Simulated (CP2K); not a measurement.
# CH4Si (SMILES C=[SiH2]): PM6

What is the energy change on altering one bond length of CH4Si at PM6? 

The results are computed with CP2K 2026.2.

2 further runs of the same task are left out: 2 set aside as unsound or not needed.

**1. The system as given**

The species is CH4Si (6 atoms), meant as a singlet with charge 0. SMILES: `C=[SiH2]`. Geometry: relaxed at GFN2-xTB.

Bond lengths: C1–Si2 1.748 Å, C1–H3 1.077 Å, C1–H4 1.077 Å, Si2–H5 1.458 Å, Si2–H6 1.458 Å. Angles: C1–Si2–H5 124.5°, C1–Si2–H6 124.6°, Si2–C1–H3 122.4°, Si2–C1–H4 122.5°, H5–Si2–H6 110.9°, H3–C1–H4 115.0°.

**2. Energy and gradient at PM6**

Input file molecule.xyz:

```xyz
6

C     -0.738690    -0.547160    -0.265100
Si     0.611270     0.451760     0.218260
H     -1.408510    -0.996610     0.448130
H     -0.962920    -0.758160    -1.296740
H      0.952980     0.765970     1.600750
H      1.545870     1.084200    -0.705300
```

Input file qs.inp:

```
&GLOBAL
  PROJECT qs
  RUN_TYPE ENERGY_FORCE
  PRINT_LEVEL MEDIUM
&END GLOBAL

&FORCE_EVAL
  METHOD QS
  &DFT
    &QS
      METHOD PM6
      EPS_DEFAULT 1.0E-10
      &SE
        &COULOMB
          CUTOFF [angstrom] 50
          RC_RANGE [angstrom] 0
        &END COULOMB
        &EXCHANGE
          CUTOFF [angstrom] 50
          RC_RANGE [angstrom] 0
        &END EXCHANGE
      &END SE
    &END QS
    &POISSON
      PERIODIC NONE
      POISSON_SOLVER ANALYTIC
    &END POISSON
    &SCF
      SCF_GUESS ATOMIC
      EPS_SCF 1.0E-07
      MAX_SCF 30
      &OT
        MINIMIZER CG
        PRECONDITIONER FULL_ALL
      &END OT
      &OUTER_SCF
        EPS_SCF 1.0E-07
        MAX_SCF 8
      &END OUTER_SCF
    &END SCF
    &PRINT
      &MOMENTS
        PERIODIC F
        REFERENCE COM
        MAX_MOMENT 1
      &END MOMENTS
      &MO_CUBES
        NLUMO 5
        NHOMO -1
        WRITE_CUBE F
      &END MO_CUBES
      &HIRSHFELD OFF
      &END HIRSHFELD
    &END PRINT
  &END DFT
  &SUBSYS
    &CELL
      ABC 13 12.1 12.9
      PERIODIC NONE
    &END CELL
    &TOPOLOGY
      COORD_FILE_NAME molecule.xyz
      COORD_FILE_FORMAT XYZ
      &CENTER_COORDINATES
      &END CENTER_COORDINATES
    &END TOPOLOGY
  &END SUBSYS
  &PRINT
    &FORCES ON
    &END FORCES
  &END PRINT
&END FORCE_EVAL
```

Command:

```bash
$ OMP_NUM_THREADS=1 cp2k.psmp -i qs.inp > qs.out 2>&1
```

What it wrote:

```text
CP2K| version string:                                       CP2K version 2026.2
[...]
 GLOBAL| Method name                                                        CP2K
[...]
 GLOBAL| Run type                                                   ENERGY_FORCE
[...]
                             - Atoms:                                          6
[...]
                             - Spherical basis functions:                     17
[...]
 Number of electrons:                                                         12
[...]
     1 OT CG       0.15E+00    0.0     0.43023326        -6.2416059977 -6.24E+00
[...]
     8 OT CG       0.43E+00    0.0     0.00000008        -9.0943768376 -5.09E-12
  *** SCF run converged in     8 steps ***
  Core-core repulsion energy [eV]:                            339.75121784738275
  Core Hamiltonian energy [eV]:                              -382.63159217158983
  Two-electron integral energy [eV]:                         -409.18040947780793
  Electronic energy [eV]:                                    -587.22179691049371
  Total energy [eV]:                                         -247.47057906311102
  Atomic reference energy [eV]:                               249.76583109273727
  Heat of formation [kcal/mol]:                                52.92977340907608
[...]
 SE_DIPOLE| Moment [Debye]         -1.78341019      -1.31885687      -0.63927915
 SE_DIPOLE| Derivative [a.u.]       0.00000000       0.00000000       0.00000000
 *** WARNING in qs_scf_post_se.F:140 :: Printing of MO cube files not ***
 *** implemented for Semi-Empirical method.                           ***
 ENERGY| Total FORCE_EVAL ( QS ) energy [hartree]             -9.094376837563480
 FORCES| Atomic forces [hartree/bohr]
 FORCES|   Atom     x               y               z               |f|
 FORCES|      1  3.16126626E-02  2.34526112E-02  1.13299745E-02   4.09603923E-02
 FORCES|      2 -2.83229853E-02 -2.09149377E-02 -1.00748442E-02   3.66214227E-02
 FORCES|      3 -1.26150008E-03 -1.07522964E-03 -2.78044471E-03   3.23703167E-03
 FORCES|      4 -2.32616359E-03 -1.63925439E-03  1.47439617E-03   3.20500173E-03
 FORCES|      5 -1.05148898E-03 -5.54505615E-04  4.71188076E-03   4.85951909E-03
 FORCES|      6  1.34947529E-03  7.31316113E-04 -4.66096247E-03   4.90718636E-03
 FORCES| Sum    -3.88578059E-16  2.77555756E-17  1.66533454E-16
 FORCES| Total atomic force                                       4.23670474E-16
[...]
```

Run time: 0.62 s. Hardware: 1 thread of Arm Neoverse V1, shared host.

**3. The distorted shape at the same level**

Input file molecule.xyz:

```xyz
6

C     -0.068853    -0.097699    -0.978348
Si     1.281107     0.901221    -0.494988
H     -1.408510    -0.996610     0.448130
H     -0.293083    -0.308699    -2.009988
H      1.622817     1.215431     0.887502
H      2.215707     1.533661    -1.418548
```

Input file job.inp:

```
&GLOBAL
  PROJECT_NAME job
  RUN_TYPE ENERGY_FORCE
  PRINT_LEVEL MEDIUM
&END GLOBAL
&FORCE_EVAL
  METHOD QS
  &DFT
    &QS
      METHOD PM6
      EPS_DEFAULT 1.0E-10
      &SE
        &COULOMB
          CUTOFF [angstrom] 50
          RC_RANGE [angstrom] 0
        &END COULOMB
        &EXCHANGE
          CUTOFF [angstrom] 50
          RC_RANGE [angstrom] 0
        &END EXCHANGE
      &END SE
    &END QS
    &POISSON
      PERIODIC NONE
      POISSON_SOLVER ANALYTIC
    &END POISSON
    &SCF
      SCF_GUESS ATOMIC
      EPS_SCF 1.0E-07
      MAX_SCF 30
      &OT
        MINIMIZER CG
        PRECONDITIONER FULL_ALL
      &END OT
      &OUTER_SCF
        EPS_SCF 1.0E-07
        MAX_SCF 8
      &END OUTER_SCF
    &END SCF
    &PRINT
      &MOMENTS
        PERIODIC F
        REFERENCE COM
        MAX_MOMENT 1
      &END MOMENTS
      &MO_CUBES
        NLUMO 5
        NHOMO -1
        WRITE_CUBE F
      &END MO_CUBES
      &HIRSHFELD OFF
      &END HIRSHFELD
    &END PRINT
  &END DFT
  &SUBSYS
    &CELL
      ABC 13.6 12.5 12.9
      PERIODIC NONE
    &END CELL
    &TOPOLOGY
      COORD_FILE_NAME molecule.xyz
      COORD_FILE_FORMAT XYZ
      &CENTER_COORDINATES
      &END CENTER_COORDINATES
    &END TOPOLOGY
  &END SUBSYS
  &PRINT
    &FORCES ON
    &END FORCES
  &END PRINT
&END FORCE_EVAL
```

Command:

```bash
$ OMP_NUM_THREADS=1 cp2k.psmp job.inp > job.out
```

What it wrote:

```text
CP2K| version string:                                       CP2K version 2026.2
[...]
 GLOBAL| Method name                                                        CP2K
[...]
 GLOBAL| Run type                                                   ENERGY_FORCE
[...]
                             - Atoms:                                          6
[...]
                             - Spherical basis functions:                     17
[...]
 Number of electrons:                                                         12
[...]
     1 OT CG       0.15E+00    0.0     0.34939438        -6.4715450814 -6.47E+00
[...]
    18 OT CG       0.35E+00    0.0     0.00000010        -8.8940763279 -6.84E-13
  *** SCF run converged in    18 steps ***
  Core-core repulsion energy [eV]:                            312.76284904541774
  Core Hamiltonian energy [eV]:                              -371.79446210557336
  Two-electron integral energy [eV]:                         -365.97702389752601
  Electronic energy [eV]:                                    -554.78297405433636
  Total energy [eV]:                                         -242.02012500891863
  Atomic reference energy [eV]:                               249.76583109273727
  Heat of formation [kcal/mol]:                               178.62023978977916
[...]
 SE_DIPOLE| Moment [Debye]         -0.52278787      -0.42734479      -1.03599739
 SE_DIPOLE| Derivative [a.u.]       0.00000000       0.00000000       0.00000000
 *** WARNING in qs_scf_post_se.F:140 :: Printing of MO cube files not ***
 *** implemented for Semi-Empirical method.                           ***
 ENERGY| Total FORCE_EVAL ( QS ) energy [hartree]             -8.894076327934004
 FORCES| Atomic forces [hartree/bohr]
 FORCES|   Atom     x               y               z               |f|
 FORCES|      1  2.56802039E-03  4.23569057E-03  4.80218232E-02   4.82766125E-02
 FORCES|      2 -4.66860456E-02 -3.38252259E-02 -2.43820040E-03   5.77033585E-02
 FORCES|      3  5.64341236E-02  3.78957563E-02 -5.93462002E-02   9.02378531E-02
 FORCES|      4 -1.18364974E-02 -7.88263630E-03  1.46084768E-02   2.03874035E-02
 FORCES|      5 -9.43208177E-04 -4.73245437E-04  4.75808875E-03   4.87370613E-03
 FORCES|      6  4.63607120E-04  4.96607892E-05 -5.60398824E-03   5.62335149E-03
 FORCES| Sum     9.71445147E-17  5.55111512E-17  9.71445147E-17
 FORCES| Total atomic force                                       1.48174226E-16
[...]
```

It took 0.74 s on 1 thread of Arm Neoverse V1, shared host.

**4. What came out**

At PM6:

| quantity | value |
| --- | --- |
| first shape: total energy | -9.09438 Eh |
| first shape: dipole moment | 2.31 D |
| first shape: heat of formation at this unrelaxed shape | 52.9 kcal/mol |
| first shape: largest force on an atom | 2.106 eV/Å |
| distorted shape: total energy | -8.89408 Eh |
| distorted shape: dipole moment | 1.24 D |
| distorted shape: heat of formation at this unrelaxed shape | 178.6 kcal/mol |
| distorted shape: largest force on an atom | 4.640 eV/Å |
| energy change with the C1–H3 bond stretched from 1.077 to 2.153 Å | 5.450 eV |

**Reading.** One bond (distorted shape) is far stretched, which a spin-restricted single reference describes badly. With the C1–H3 bond stretched from 1.077 to 2.153 Å the energy rises by 5.45 eV (526 kJ/mol). The first shape isn't relaxed at this level, so the change isn't measured from a minimum. A restricted reference can't describe the breaking bond well at this length. The largest force (first shape) is 2.11 eV/Å: the shape isn't a stationary point for this species at this level.
